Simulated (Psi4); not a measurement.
# C3H4F2 (SMILES C/C(F)=C\F): revPBE/6-31G(d) (spherical functions)

Aim: the energy change on altering one bond length of C3H4F2 at revPBE/6-31G* (spherical functions), from 2 runs. 

Program for the calculation: Psi4 1.11.

1 further run of the same task is left out (set aside as unsound or not needed).

## 1. The system as given

The species is C3H4F2 (9 atoms), meant as a singlet with charge 0. As SMILES, `C/C(F)=C\F`. The shape is that of a PBE0-D4/def2-TZVP optimisation.

Bond lengths: C1–C2 1.476 Å, C2–F3 1.346 Å, C2–C4 1.323 Å, C4–F5 1.339 Å, C1–H6 1.089 Å, C1–H7 1.093 Å, C1–H8 1.093 Å, C4–H9 1.082 Å. Some angles: C1–C2–F3 114.4°, C1–C2–C4 128.4°, F3–C2–C4 117.1°, C2–C4–F5 120.9°, C2–C1–H6 110.3°, C2–C1–H7 110.4°, C2–C1–H8 110.3°, C2–C4–H9 124.5°, F5–C4–H9 114.6°, H6–C1–H7 109.0°.

## 2. The energy at revPBE/6-31G(d) (spherical functions)

Input file c3h4f2.xyz:

```xyz
9
C3H4F2
C     -0.083600    -0.905600    -0.707100
C      0.463600     0.193800     0.110900
F      1.803900     0.306600     0.067200
C     -0.190800     1.061800     0.864700
F     -1.525900     1.018200     0.962800
H     -1.168900    -0.934100    -0.623300
H      0.324300    -1.864700    -0.376800
H      0.189000    -0.770100    -1.757300
H      0.276900     1.847900     1.441900
```

Input file calc.py:

```python
import psi4

psi4.set_memory(2200000000)
psi4.set_num_threads(1)
psi4.set_output_file('run.log', False)

with open('c3h4f2.xyz') as f:
    atoms = ''.join(f.readlines()[2:])
geom = psi4.geometry('0 1\n' + atoms + 'symmetry c1\nno_reorient\nno_com')

psi4.set_options({
    'basis': '6-31G*',
    'puream': True,
    'e_convergence': 1e-09,
    'd_convergence': 1e-08,
    'scf_type': 'pk',
    'dft_radial_points': 99,
    'dft_spherical_points': 590,
})

energy_value, wavefunction = psi4.energy('revpbe', return_wfn=True)
print('E =', round(energy_value, 9))
```

Launch:

```bash
$ python calc.py
```

run.log:

```text
INFO     [psi4.driver.driver:534] Return energy(): -316.26068479371867

    h
    h
    h

    -----------------------------------------------------------------------

    Memory:     2.0 GiB
    Threads:    1
                ecpint, einsums, f̶o̶r̶t̶e̶, gauxc, gcp, g̶d̶m̶a̶, geometric, g̶p̶u̶_̶d̶f̶c̶c̶,
                i̶n̶t̶e̶g̶r̶a̶t̶o̶r̶x̶x̶, i̶p̶i̶, libefp, m̶d̶i̶, m̶p̶2̶d̶, m̶r̶c̶c̶, ooo,
                o̶p̶e̶n̶f̶e̶r̶m̶i̶o̶n̶p̶s̶i̶4̶, pcmsolver, p̶s̶i̶4̶f̶o̶c̶k̶c̶i̶, p̶s̶i̶x̶a̶s̶,
                p̶y̶e̶i̶n̶s̶u̶m̶s̶, r̶e̶s̶p̶, s̶i̶m̶i̶n̶t̶, s̶n̶s̶m̶p̶2̶,
                v̶2̶r̶d̶m̶_̶c̶a̶s̶s̶c̶f̶

   => Loading Basis Set <=

    Name: 6-31G*
    Role: ORBITAL
    Keyword: BASIS

         ---------------------------------------------------------
                                   SCF
                              RKS Reference
                        1 Threads,   2098 MiB Core
         ---------------------------------------------------------

  ==> Geometry <==

    Molecular point group: c1
    Full point group: C1

    Geometry (in Angstrom), charge = 0, multiplicity = 1:

       Center              X                  Y                   Z               Mass
    ------------   -----------------  -----------------  -----------------  -----------------
         C           -0.083600000000    -0.905600000000    -0.707100000000    12.000000000000
         C            0.463600000000     0.193800000000     0.110900000000    12.000000000000
         F            1.803900000000     0.306600000000     0.067200000000    18.998403162730
         C           -0.190800000000     1.061800000000     0.864700000000    12.000000000000
         F           -1.525900000000     1.018200000000     0.962800000000    18.998403162730
         H           -1.168900000000    -0.934100000000    -0.623300000000     1.007825032230
         H            0.324300000000    -1.864700000000    -0.376800000000     1.007825032230
         H            0.189000000000    -0.770100000000    -1.757300000000     1.007825032230
         H            0.276900000000     1.847900000000     1.441900000000     1.007825032230

  Running in c1 symmetry.

  Rotational constants: A =      0.24107  B =      0.12516  C =      0.08368 [cm^-1]
  Rotational constants: A =   7227.19644  B =   3752.30756  C =   2508.52220 [MHz]
  Nuclear repulsion =  172.975178843140867

  Charge       = 0
  Multiplicity = 1
  Electrons    = 40
  Nalpha       = 20
  Nbeta        = 20

  ==> Algorithm <==

  SCF Algorithm Type is PK.
  DIIS enabled.
  MOM disabled.
  Fractional occupation disabled.
  Guess Type is SAD.
  Energy threshold   = 1.00e-09
  Density threshold  = 1.00e-08
  Integral threshold = 1.00e-12

  ==> Primary Basis <==

  Basis Set: 6-31G*
    Blend: 6-31G*
    Number of shells: 38
    Number of basis functions: 78
    Number of Cartesian functions: 83
    Spherical Harmonics?: true
    Max angular momentum: 2

  ==> DFT Potential <==

   => LibXC <=

    Version 7.1.2

   => Composite Functional: REVPBE <=

    revPBE GGA Exchange-Correlation Functional

    Deriv               =              1
    GGA                 =           TRUE
    Meta                =          FALSE

    Exchange Hybrid     =          FALSE
    MP2 Hybrid          =          FALSE

   => Exchange Functionals <=

    1.0000   XC_GGA_X_PBE_R

   => Correlation Functionals <=

    1.0000     XC_GGA_C_PBE

   => LibXC Density Thresholds  <==

    XC_GGA_C_PBE:  1.00E-12
    XC_GGA_X_PBE_R:  1.00E-15

   => Molecular Quadrature <=

    Radial Scheme          =       TREUTLER
    Pruning Scheme         =           NONE
    Nuclear Scheme         =       TREUTLER

    Blocking Scheme        =         OCTREE
    BS radius alpha        =              1
    Pruning alpha          =              1
    Radial Points          =             99
    Spherical Points       =            590
    Total Points           =         494516
    Total Blocks           =           3561
    Max Points             =            256
    Max Functions          =             77
    Weights Tolerance      =       1.00E-15

  ==> Integral Setup <==

  Using in-core PK algorithm.
   Calculation information:
      Number of atoms:                   9
      Number of AO shells:              38
      Number of primitives:             91
      Number of atomic orbitals:        83
      Number of basis functions:        78

      Integral cutoff                 1.00e-12
      Number of threads:                 1

  Performing in-core PK
  Using 9495642 doubles for integral storage.
  We computed 255762 shell quartets total.
  Whereas there are 274911 unique shell quartets.

  ==> DiskJK: Disk-Based J/K Matrices <==

    J tasked:                  Yes
    K tasked:                   No
    wK tasked:                  No
    Memory [MiB]:              631
    Schwarz Cutoff:          1E-12

  Cached 100.0% of DFT collocation blocks in 0.920 [GiB].

  Minimum eigenvalue in the overlap matrix is 3.2521214641E-03.
  Reciprocal condition number of the overlap matrix is 6.7940220957E-04.
    Using symmetric orthogonalization.

  ==> Pre-Iterations <==

  SCF Guess: Superposition of Atomic Densities via on-the-fly atomic UHF (no occupation information).

   -------------------------
    Irrep   Nso     Nmo
   -------------------------
     A         78      78
   -------------------------
    Total      78      78
   -------------------------

  ==> Iterations <==

                        Total Energy        Delta E     RMS |[F,P]|

   @RKS iter SAD:  -315.89072156671983   -3.15891e+02   0.00000e+00
   @RKS iter   1:  -316.01701711334630   -1.26296e-01   8.75165e-03 ADIIS/DIIS
   @RKS iter   2:  -315.88651687245260    1.30500e-01   1.03599e-02 ADIIS/DIIS
   @RKS iter   3:  -316.24848512487233   -3.61968e-01   2.27066e-03 ADIIS/DIIS
   @RKS iter   4:  -316.25828759685101   -9.80247e-03   9.00959e-04 ADIIS/DIIS
   @RKS iter   5:  -316.26017075746620   -1.88316e-03   4.10778e-04 ADIIS/DIIS
   @RKS iter   6:  -316.26065340172335   -4.82644e-04   1.12186e-04 ADIIS/DIIS
   @RKS iter   7:  -316.26068304701823   -2.96453e-05   2.38053e-05 DIIS
   @RKS iter   8:  -316.26068476243216   -1.71541e-06   3.32540e-06 DIIS
   @RKS iter   9:  -316.26068478912674   -2.66946e-08   1.45007e-06 DIIS
   @RKS iter  10:  -316.26068479308805   -3.96130e-09   5.37226e-07 DIIS
   @RKS iter  11:  -316.26068479371469   -6.26642e-10   3.65416e-08 DIIS
   @RKS iter  12:  -316.26068479371867   -3.97904e-12   6.21954e-09 DIIS
  Energy and wave function converged.

  ==> Post-Iterations <==

   Electrons on quadrature grid:
      Ntotal   =   40.0000000219 ; deviation = 2.192e-08

    Orbital Energies [Eh]
    ---------------------

    Doubly Occupied:

       1A    -24.285643     2A    -24.282799     3A     -9.975269
       4A     -9.964185     5A     -9.905928     6A     -1.116245
       7A     -1.111341     8A     -0.717325     9A     -0.640951
      10A     -0.523988    11A     -0.474969    12A     -0.457696
      13A     -0.414241    14A     -0.397185    15A     -0.374593
      16A     -0.358601    17A     -0.350185    18A     -0.327684
      19A     -0.294106    20A     -0.193434

    Virtual:

      21A      0.007711    22A      0.064577    23A      0.098983
      24A      0.119361    25A      0.141534    26A      0.150591
      27A      0.194678    28A      0.269766    29A      0.363867
      30A      0.482985    31A      0.483612    32A      0.536008
      33A      0.542328    34A      0.569893    35A      0.580549
      36A      0.630571    37A      0.641242    38A      0.723530
      39A      0.812849    40A      0.818226    41A      0.839883
      42A      0.887381    43A      0.948514    44A      1.029796
      45A      1.151842    46A      1.161983    47A      1.186035
      48A      1.222499    49A      1.243628    50A      1.283996
      51A      1.335700    52A      1.375713    53A      1.387920
      54A      1.471734    55A      1.642711    56A      1.679530
      57A      1.712333    58A      1.730790    59A      1.764978
      60A      1.765457    61A      1.862468    62A      1.902737
      63A      1.907568    64A      1.958496    65A      1.984705
      66A      2.096378    67A      2.112617    68A      2.148757
      69A      2.165679    70A      2.225750    71A      2.379499
      72A      2.427153    73A      2.462878    74A      2.516005
      75A      2.792066    76A      2.870165    77A      3.012059
      78A      3.152302

    Final Occupation by Irrep:
              A
    DOCC [    20 ]
    NA   [    20 ]
    NB   [    20 ]

  @RKS Final Energy:  -316.26068479371867

   => Energetics <=

    Nuclear Repulsion Energy =            172.9751788431408670
    One-Electron Energy =                -778.3210917728902132
    Two-Electron Energy =                 327.7138420728976484
    DFT Exchange-Correlation Energy =     -38.6286139368669268
    Empirical Dispersion Energy =           0.0000000000000000
    VV10 Nonlocal Energy =                  0.0000000000000000
    Total Energy =                       -316.2606847937186672

Computation Completed

Properties will be evaluated at   0.000000,   0.000000,   0.000000 [a0]

Properties computed using the SCF density matrix

 Multipole Moments:

 ------------------------------------------------------------------------------------
     Multipole            Electronic (a.u.)      Nuclear  (a.u.)        Total (a.u.)
 ------------------------------------------------------------------------------------

 L = 1.  Multiply by 2.5417464519 to convert [e a0] to [Debye]
 Dipole X            :         -6.1866354            6.1576726           -0.0289628
 Dipole Y            :        -23.4248876           23.2477887           -0.1770989
 Dipole Z            :        -18.2138186           18.0761753           -0.1376433
 Magnitude           :                                                    0.2261604

 ------------------------------------------------------------------------------------

	total time  =         10 seconds =       0.17 minutes
```

The script printed:

```text
E = -316.260684794
```

Run time: 11 s. Hardware: 1 thread of Intel Xeon 6975P-C (Granite Rapids), shared host; peak memory 1.3 GiB.

[end of part 1 of 2]
